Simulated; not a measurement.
A run for the program: R-RI-MP2/aug-cc-pV(Q+d)Z on ClH3S (a complex), monomers drawn apart or pushed together. Files ending in .json are basis or fitting sets from the Basis Set Exchange.

Input:
```yaml
crystal:
  periodic: [false, false, false]
  atoms:
    - {symbol: Cl, position_ang: [-0.23466976, 0.31584645, -0.70187454]}
    - {symbol: H, position_ang: [-0.51165338, 0.48619689, 0.55671537]}
    - {symbol: S, position_ang: [-0.96609577, 0.63884328, 3.26037202]}
    - {symbol: H, position_ang: [0.32790261, 0.40429462, 3.53464211]}
    - {symbol: H, position_ang: [-1.28064919, -0.66566708, 3.32344396]}
basis:
  gaussian:
    orbitals: aug-cc-pV_Q+d_Z.json
    fitting: {mean_field: def2-universal-JKFIT, correlation: aug-cc-pVQZ-RIFIT.json}
magnetization: {spin_polarized: false}
correlation: {method: mp2, electrons: outside_noble_gas}
scf: {lower_state_search: off}
```

It printed:

```
WARN dft: RAYON_NUM_THREADS=1 ignored (pool sized by the plan → 1); use --threads N
Functional definition: HF
these checks for a lower state are left out or cut short: stability, starts, cluster_reference, orbital_swaps, neighbouring_geometries, increment
integrals: 0.32 GiB planned
310 factors; integrals over basis functions are off by at most 5.6e0 eV
mean field: 0.51 GiB planned
mean field evaluation 1: about -23369.0888 eV, gradient 1.5e1 eV
mean field evaluation 2: about -23369.9131 eV, gradient 5.7e0 eV
mean field evaluation 4: about -23370.0354 eV, gradient 5.0e-1 eV
mean field -23370.03759907 eV, -858.8330409853 hartree, gradient 2.5e-6 eV, S^2 0.000000; 0 other end points of the search recorded, 0 dependent functions left out
10 core orbitals not correlated
628 factors; their error is unknown
reference -23370.03759907 eV, -858.8330409853 hartree; 8, 8 occupied and 298, 298 virtual orbitals, 628 factors
second order -11.89131449 eV of doubles, -0.00000000 eV of singles
Total energy: -23381.92891355 eV, -859.2700387325 hartree
Checks for a lower state left out: stability, starts, cluster_reference, orbital_swaps, neighbouring_geometries, increment
```

The run converged.

Cost: roughly 2.4 core-seconds.
